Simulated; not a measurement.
`CC(C)(N)F` + H–F → `CC(N)(F)F` + CH₄  (substitution at a C–C bond)

Isolated molecules relaxed with PBE0-D4/def2-TZVP; ΔE leaves out vibrations. CCSD(T)/CBS is the MP2 limit (def2-TZVPP, def2-QZVPP) plus CCSD(T) − MP2 in def2-TZVPP, frozen cores. This one scheme is used for every species. One conformer a species, not always the lowest.

`CC(C)(N)F`:

Cartesian coordinates in Å:
```
C -0.802 1.119 -0.109
C 0.228 0.092 0.311
C 0.910 -0.583 -0.860
N -0.303 -0.845 1.226
F 1.247 0.830 0.963
H -1.243 1.584 0.776
H -0.335 1.902 -0.707
H -1.594 0.650 -0.696
H 0.181 -1.114 -1.474
H 1.654 -1.294 -0.494
H 1.422 0.156 -1.478
H -1.252 -0.686 1.517
H -0.112 -1.811 1.026
```

H–F:

Cartesian coordinates in Å:
```
F -0.382 0.242 0.086
H 0.382 -0.242 -0.086
```

`CC(N)(F)F`:

Cartesian coordinates in Å:
```
C 0.293 -0.106 -1.118
C 0.269 0.204 0.353
N -1.009 0.110 0.930
F 1.187 -0.619 0.988
F 0.737 1.461 0.579
H -0.359 0.587 -1.647
H -0.044 -1.128 -1.292
H 1.314 -0.004 -1.485
H -0.967 0.293 1.925
H -1.421 -0.798 0.767
```

CH₄:

```xyz
5

C     0.000    0.000    0.000
H    -0.910    0.119    0.588
H     0.109    0.847   -0.676
H    -0.060   -0.921   -0.579
H     0.860   -0.045    0.667
```

| species | CCSD(T)/def2-SVP energy (Eh) |
| --- | --- |
| `CC(C)(N)F` | -272.80843 |
| H–F | -100.13914 |
| `CC(N)(F)F` | -332.60617 |
| CH₄ | -40.35705 |

(1) Work out ΔE.

Largest T1 diagnostic among the species: 0.011.

Results:

(1) ΔE = (-332.60617) + (-40.35705) − (-272.80843) − (-100.13914) = -0.01565 Eh = -41.1 kJ/mol. CCSD(T)/CBS gives -9.2 kJ/mol.

From r2SCAN to r2SCAN0 (25 % exact exchange), in def2-TZVPP and without D4, ΔE moves by +3.8 kJ/mol. In def2-TZVPP, CCSD(T) changes the Hartree–Fock value by +24.7 kJ/mol (the triples alone add +1.7 kJ/mol) and MP2 changes it by +33.1 kJ/mol. At CCSD(T), def2-SVP lies −31.9 kJ/mol from the extrapolated value and def2-TZVPP −8.0 kJ/mol.

Wall-clock times of runs on species here (2 to 13 atoms): PBE0-D4/def2-TZVPP single point (4 runs), 0.15 to 2.4 s each on 2 to 4 threads; CCSD(T)/def2-QZVPP single point (2 runs), 0.75 to 4.8 s each on 2 threads; CCSD(T)/def2-TZVPP single point (4 runs), 0.25 s to 2.7 min each on 2 to 4 threads; PBE0-D4/def2-TZVP vibrational analysis (4 runs), 1.2 s to 2.6 min each on 2 to 4 threads. They ran on AMD EPYC 7B13 or Intel Xeon 6975P-C (where recorded). Some hosts were shared with other jobs. The program was a development build.
